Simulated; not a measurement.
Input (PBE0/def2-TZVPD):

Input:
```yaml
crystal:
  periodic: [false, false, false]
  atoms:
    - {symbol: P, position_ang: [0.00516854, -0.00153424, 0.11648047]}
    - {symbol: H, position_ang: [-0.05009241, 1.03292111, -0.85964720]}
    - {symbol: H, position_ang: [-0.02743573, -1.00990756, -0.88755990]}
basis:
  gaussian:
    orbitals: def2-TZVPD
hamiltonian:
  xc: {name: PBE0}
total_charge: 1
magnetization: {spin_polarized: true, initial_magnetization: 2}
```

End of the output:

```
integrals: 0.01 GiB planned
394 factors; their error is unknown
mean field: 0.14 GiB planned
mean field evaluation 1: about -9304.7735 eV, gradient 1.2e1 eV
mean field evaluation 2: about -9305.3989 eV, gradient 6.7e0 eV
mean field evaluation 4: about -9305.6115 eV, gradient 4.3e-1 eV
mean field evaluation 8: about -9305.6391 eV, gradient 5.9e-3 eV
mean field -9305.63910911 eV, -341.9759296709 hartree, gradient 2.9e-5 eV, S^2 2.003517; 0 other end points of the search recorded, 0 dependent functions left out
reference -9305.63913122 eV, -341.9759304835 hartree; 9, 7 occupied and 52, 54 virtual orbitals, 394 factors
Total energy: -9305.63913122 eV, -341.9759304835 hartree
```

This state (charge 1, triplet) is run at the relaxed geometry of the species with charge 0 and multiplicity 2.
